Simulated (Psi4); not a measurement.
# CAM-B3LYP/6-31G(d) (spherical functions) run of C4H9Cl (SMILES CCCCCl)

What is the vertical ionisation energy of C4H9Cl at CAM-B3LYP/6-31G* (spherical functions)? 

The results are computed with Psi4 1.11.

1 further run of the same task is left out (set aside as unsound or not needed).

## Step 1: The molecule

C4H9Cl: 14 atoms, total charge 0, spin state singlet. As SMILES, `CCCCCl`. The shape is that of a PBE0-D4/def2-TZVP optimisation. This is one conformer, not always the lowest.

Bond lengths: C1–C2 1.518 Å, C2–C3 1.519 Å, C3–C4 1.510 Å, C4–Cl5 1.790 Å, C1–H6 1.094 Å, C1–H7 1.093 Å, C1–H8 1.092 Å, C2–H9 1.094 Å, C2–H10 1.096 Å, C3–H11 1.095 Å, C3–H12 1.098 Å, C4–H13 1.091 Å, C4–H14 1.089 Å. Some angles: C1–C2–C3 112.5°, C2–C3–C4 114.4°, C3–C4–Cl5 112.2°, C1–C2–H9 109.9°, C1–C2–H10 109.8°, C3–C2–H9 109.1°, C3–C2–H10 109.1°, C2–C1–H6 111.4°, C2–C1–H7 111.1°, C2–C1–H8 111.4°.

## Step 2: Energy and gradient at CAM-B3LYP/6-31G(d) (spherical functions)

Input file job.in:

```
memory 1600 mb

molecule mol {
  0 1
  C
  C 1 1.518341
  C 2 1.518929 1 112.5003
  C 3 1.510467 2 114.38025 1 179.34056
  Cl 4 1.79001 3 112.24541 2 65.49201
  H 1 1.093836 2 111.35415 3 -59.6984
  H 1 1.093486 6 107.52629 2 -121.87811
  H 1 1.091992 7 107.62386 6 115.76375
  H 2 1.093771 1 109.88104 8 58.3006
  H 2 1.096401 9 106.27113 3 -117.47746
  H 3 1.09505 4 109.15638 5 -58.31224
  H 3 1.097816 11 106.45642 4 115.12496
  H 4 1.090754 3 111.57618 11 -177.41267
  H 4 1.089104 13 108.86357 3 123.59614
  symmetry c1
}

set {
  reference            rks
  puream               true
  e_convergence        1e-09
  d_convergence        1e-08
  scf_type             pk
  dft_radial_points    99
  dft_spherical_points 590
}

e, wfn = gradient('cam-b3lyp/6-31G*', return_wfn=True)
oeprop(wfn, 'LOWDIN_CHARGES', 'QUADRUPOLE', 'WIBERG_LOWDIN_INDICES', title='CAM-B3LYP')
print_variables()
```

On the command line:

```bash
$ psi4 job.in job.out -n 1
```

job.out:

```text
[...]
  Running in c1 symmetry.
[...]
  Nuclear repulsion =  225.422271168254582
[...]
  Multiplicity = 1
[...]
  Nalpha       = 25
  Nbeta        = 25
[...]
    Number of basis functions: 92
[...]
   @RKS iter   1:  -617.72346094494617   -3.98422e-01   6.80533e-03 DIIS/ADIIS
[...]
   @RKS iter  11:  -617.94080003795739   -5.57066e-12   5.11932e-09 DIIS
[...]
    Orbital Energies [Eh]
    ---------------------
    Doubly Occupied:
       1A   -101.579215     2A    -10.307379     3A    -10.258402
       4A    -10.247640     5A    -10.239264     6A     -9.512389
       7A     -7.276454     8A     -7.266790     9A     -7.266654
      10A     -0.942419    11A     -0.870917    12A     -0.797096
      13A     -0.708281    14A     -0.657420    15A     -0.551554
      16A     -0.530227    17A     -0.509383    18A     -0.489193
      19A     -0.455002    20A     -0.431661    21A     -0.415506
      22A     -0.401568    23A     -0.393312    24A     -0.352819
      25A     -0.349735
[...]
  @RKS Final Energy:  -617.94080003795739
   => Energetics <=
    Nuclear Repulsion Energy =            225.4222711682545821
    One-Electron Energy =               -1293.9543029274643686
    Two-Electron Energy =                 490.1667178996324878
    DFT Exchange-Correlation Energy =     -39.5754861783802099
    Empirical Dispersion Energy =           0.0000000000000000
    VV10 Nonlocal Energy =                  0.0000000000000000
    Total Energy =                       -617.9408000379575014
[...]
  -Total Gradient:
     Atom            X                  Y                   Z
    ------   -----------------  -----------------  -----------------
       1       -0.000046579719    -0.000033793865     0.002819150565
       2        0.000125070367    -0.002953045829    -0.001791689506
       3       -0.000638473574     0.003233458655     0.002625891100
       4       -0.003295286745     0.001507491507    -0.002369865639
       5        0.005922038295    -0.002424723830    -0.003286958786
       6       -0.001051306569     0.000578113275     0.000564369363
       7        0.001077489028     0.000617269236     0.000597185201
       8       -0.000030076564    -0.001303750562     0.000540046126
       9        0.000698693496    -0.000688351589    -0.000004520886
      10       -0.000892767731    -0.000669479685    -0.000263327640
      11        0.000711423092     0.000526544625     0.000374833523
      12       -0.000616535219     0.000463204792     0.000323523413
[...]
 Multipole Moments:
 ------------------------------------------------------------------------------------
     Multipole            Electronic (a.u.)      Nuclear  (a.u.)        Total (a.u.)
 ------------------------------------------------------------------------------------
 L = 1.  Multiply by 2.5417464519 to convert [e a0] to [Debye]
 Dipole X            :         -5.7243733            6.3900659            0.6656926
 Dipole Y            :         -0.7324813            0.4718938           -0.2605874
 Dipole Z            :         10.9345130          -11.3749506           -0.4404376
 Magnitude           :                                                    0.8396653
 L = 2.  Multiply by 1.3450342976 to convert [e a0^2] to [Debye ang]
 Quadrupole XX       :       -140.8280524          111.5219084          -29.3061440
 Quadrupole XY       :         -3.8051196            3.2558556           -0.5492640
[...]
```

It took 32 s on 1 thread of Intel Xeon 6975P-C (Granite Rapids), shared host; peak memory 1 GiB.

## Step 3: The doublet cation: a single-point energy at UCAM-B3LYP/6-31G(d) (spherical functions)

Input file job.py:

```python
import psi4

psi4.set_memory(1600000000)
psi4.set_num_threads(1)
psi4.set_output_file('output.dat', False)

m = psi4.geometry("""
1 2
C     -1.524400     0.759500     0.972100
C     -0.619100     0.408500    -0.195200
C      0.553200    -0.463500     0.220100
C      1.473800    -0.851500    -0.912800
Cl     2.323200     0.561500    -1.610000
H     -1.939800    -0.138700     1.438100
H     -0.976300     1.307300     1.743600
H     -2.360800     1.385100     0.653500
H     -0.238300     1.323100    -0.658700
H     -1.195700    -0.111200    -0.969500
H      1.135500     0.036600     1.001100
H      0.177600    -1.396000     0.661200
H      0.925600    -1.313600    -1.734800
H      2.252500    -1.536300    -0.579900
symmetry c1
""")

psi4.set_options({
    'reference': 'uks',
    'puream': True,
    'e_convergence': 1e-09,
    'd_convergence': 1e-08,
    'scf_type': 'pk',
    'dft_radial_points': 99,
    'dft_spherical_points': 590,
    'maxiter': 200,
})

energy_value, wavefunction = psi4.energy("cam-b3lyp/6-31G*", return_wfn=True)
print('E =', round(energy_value, 9))
for k, v in sorted(psi4.core.scalar_variables().items()):
    print(f'{k:45s} {v:18.10f}')
```

On the command line:

```bash
$ python job.py
```

output.dat:

```text
[...]
  Running in c1 symmetry.
[...]
  Nuclear repulsion =  225.422265171395651
[...]
  Multiplicity = 2
[...]
  Nalpha       = 25
  Nbeta        = 24
[...]
    Number of basis functions: 92
[...]
   @UKS iter   1:  -617.32043841592565    4.60032e-03   6.87304e-03 DIIS/ADIIS
[...]
   @UKS iter  34:  -617.54745429929005   -3.41061e-12   8.33715e-09 DIIS
[...]
   @S^2 Observed:                7.533558554E-01
[...]
    Orbital Energies [Eh]
    ---------------------
    Alpha Occupied:
       1A   -101.904455     2A    -10.549102     3A    -10.467745
       4A    -10.445024     5A    -10.400837     6A     -9.833793
       7A     -7.600730     8A     -7.593507     9A     -7.583949
      10A     -1.226395    11A     -1.088124    12A     -1.009702
      13A     -0.916134    14A     -0.853495    15A     -0.775309
      16A     -0.768597    17A     -0.727014    18A     -0.704449
      19A     -0.666175    20A     -0.656129    21A     -0.627318
      22A     -0.621384    23A     -0.597279    24A     -0.582533
      25A     -0.572192
    Alpha Virtual:
[...]
  @UKS Final Energy:  -617.54745429929005
   => Energetics <=
    Nuclear Repulsion Energy =            225.4222651713956509
    One-Electron Energy =               -1282.2470523722483904
    Two-Electron Energy =                 478.6259088287337136
    DFT Exchange-Correlation Energy =     -39.3485759271710833
    Empirical Dispersion Energy =           0.0000000000000000
    VV10 Nonlocal Energy =                  0.0000000000000000
    Total Energy =                       -617.5474542992901661
[...]
 Multipole Moments:
 ------------------------------------------------------------------------------------
     Multipole            Electronic (a.u.)      Nuclear  (a.u.)        Total (a.u.)
 ------------------------------------------------------------------------------------
 L = 1.  Multiply by 2.5417464519 to convert [e a0] to [Debye]
 Dipole X            :         10.8649655          -10.5497693            0.3151962
 Dipole Y            :          1.6717756           -2.3539118           -0.6821362
 Dipole Z            :         -7.4304588            7.3216553           -0.1088035
 Magnitude           :                                                    0.7592738
[...]
```

On the terminal:

```text
E = -617.547454299
CURRENT ENERGY                                   -617.5474542993
CURRENT REFERENCE ENERGY                         -617.5474542993
DD SOLVATION ENERGY                                 0.0000000000
DFT FUNCTIONAL TOTAL ENERGY                      -617.5474542993
DFT TOTAL ENERGY                                 -617.5474542993
DFT VV10 ENERGY                                     0.0000000000
DFT XC ENERGY                                     -39.3485759272
GRID ELECTRONS ALPHA                               25.0000010429
GRID ELECTRONS BETA                                24.0000011540
GRID ELECTRONS TOTAL                               49.0000021969
NUCLEAR REPULSION ENERGY                          225.4222651714
ONE-ELECTRON ENERGY                             -1282.2470523722
PCM POLARIZATION ENERGY                             0.0000000000
PE ENERGY                                           0.0000000000
SCF ITERATION ENERGY                             -617.5474542993
SCF ITERATIONS                                     34.0000000000
SCF TOTAL ENERGY                                 -617.5474542993
TWO-ELECTRON ENERGY                               478.6259088287
XC GRID RADIAL POINTS                              99.0000000000
XC GRID SPHERICAL POINTS                          590.0000000000
XC GRID TOTAL POINTS                           758007.0000000000
```

It took 89 s on 1 thread of Intel Xeon 6975P-C (Granite Rapids), shared host; peak memory 1 GiB.

## Step 4: Results

Level: CAM-B3LYP/6-31G* (spherical functions).

| quantity | value |
| --- | --- |
| singlet C4H9Cl: total energy | -617.94080 Eh |
| singlet C4H9Cl: dipole moment | 2.13 D |
| singlet C4H9Cl: HOMO energy | -9.52 eV |
| singlet C4H9Cl: LUMO energy | 2.59 eV |
| singlet C4H9Cl: HOMO–LUMO gap | 12.11 eV |
| singlet C4H9Cl: largest force on an atom | 0.370 eV/Å |
| doublet cation: total energy | -617.54745 Eh |
| doublet cation: HOMO energy (highest over α and β) | -15.39 eV |
| doublet cation: LUMO energy (lowest over α and β) | -11.81 eV |
| doublet cation: ⟨S²⟩ | 0.753 |
| vertical ionisation energy (to the doublet cation) | 10.703 eV |

In words: The vertical ionisation energy comes to 10.70 eV (247 kcal/mol). The largest force (singlet C4H9Cl) is 0.37 eV/Å: the shape isn't a stationary point for this species at this level. The negative HOMO energy of the first species, 9.52 eV, lies 1.19 eV below that difference.
